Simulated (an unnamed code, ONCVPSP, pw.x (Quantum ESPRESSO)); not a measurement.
# Ra: does the ONCV potential hold in the solid?

| Item | Value |
| --- | --- |
| Element | radium (Ra) |
| Generator | ONCVPSP 4.0.1 |
| Type | optimised norm-conserving Vanderbilt (ONCV) |
| Functional | PBEsol |
| Relativity | scalar-relativistic |
| Frozen core | [Xe] 4f14 5d10 |
| Valence charge | 10 |
| Reference configuration | 6s2 6p6 7s2 |
| Partial waves | 6s+7s: rc 2.65 bohr, ncon 4, nbas 8, qcut 5 1/bohr, 2 projectors; 6p: rc 2.90 bohr, ncon 4, nbas 9, qcut 5.2 1/bohr, 2 projectors, debl 2.6 Ha; d scattering state at 0.28 Ha: rc 2.45 bohr, ncon 4, nbas 8, qcut 3.5 1/bohr, 2 projectors, debl 3.1 Ha |
| Local potential | polynomial inside 2.05 bohr (lpopt 5, dvloc0 0 Ha) |
| Core correction | Teter function, fcfact 5, rcfact 1.3 |

In the d channel the program set the typed energies aside and used 0.050, 3.150 Ha.

Atomic tests: cutoffs needed: 8.1 Ha and 9.7 Ha (the cutoffs (Ha) at which the residual kinetic energy of the hardest occupied pseudo-wave falls to 1 and 0.1 mHa per electron); ghost test: no bound ghost flagged; GHOST(+) flagged for s at 68.6 eV; largest excitation error: -38 meV (all-electron minus pseudo) for 6s2 6p5 7s2, out of 4 test configurations.

Crystal test: fcc Ra in pw.x 7.5, no spin, 9³ k-points, Fermi–Dirac smearing 0.01 Ry, cutoffs 50/200 Ry. The reference is all-electron LAPW (unnamed code) with the same functional, mesh and smearing; V0 and B0 come from Birch–Murnaghan fits to the pressures at five volumes. Errors are pseudo minus all-electron; Δ is the rms difference of the E(V) curves that follow from these fits, minima aligned, over ±6 % about the mean V0. Mesh and smearing are coarse, so the numbers serve the comparison and aren't converged zero-temperature values; the lattice is a test structure that the element need not adopt.

All-electron: a0 = 6.389 Å (V0 = 65.19 Å³/atom), B0 = 7.8 GPa.

Q: How far does the potential miss the all-electron equation of state?

A: mean pressure error (GPa): +0.04; a0 (Å): 6.401; a0 error (%): +0.20; B0 error (%): +0.9; Δ (meV/atom): 0.7.

```json
{"V (Å³/atom)": "64.820", "P all-electron (GPa)": "0.04", "P pseudo (GPa)": "0.09"}
{"V (Å³/atom)": "66.526", "P all-electron (GPa)": "-0.15", "P pseudo (GPa)": "-0.11"}
{"V (Å³/atom)": "68.232", "P all-electron (GPa)": "-0.33", "P pseudo (GPa)": "-0.30"}
{"V (Å³/atom)": "69.938", "P all-electron (GPa)": "-0.50", "P pseudo (GPa)": "-0.46"}
{"V (Å³/atom)": "71.644", "P all-electron (GPa)": "-0.64", "P pseudo (GPa)": "-0.61"}
```

Q: At the middle volume, how do free energy and pressure move when the wave cutoff is lowered (ecutrho kept at four times it)?

A:

```json
{"cutoff (Ry)": "22", "shift of F (meV/atom)": "+2.5", "shift of P (GPa)": "-0.07"}
{"cutoff (Ry)": "30", "shift of F (meV/atom)": "+0.1", "shift of P (GPa)": "+0.00"}
{"cutoff (Ry)": "40", "shift of F (meV/atom)": "+0.0", "shift of P (GPa)": "-0.00"}
```

The run at the middle volume (35 k-points, 6 iterations) took about 7.6 s on one core of a shared host (Intel(R) Xeon(R) 6975P-C, 128 threads, 992 GiB, load 30).
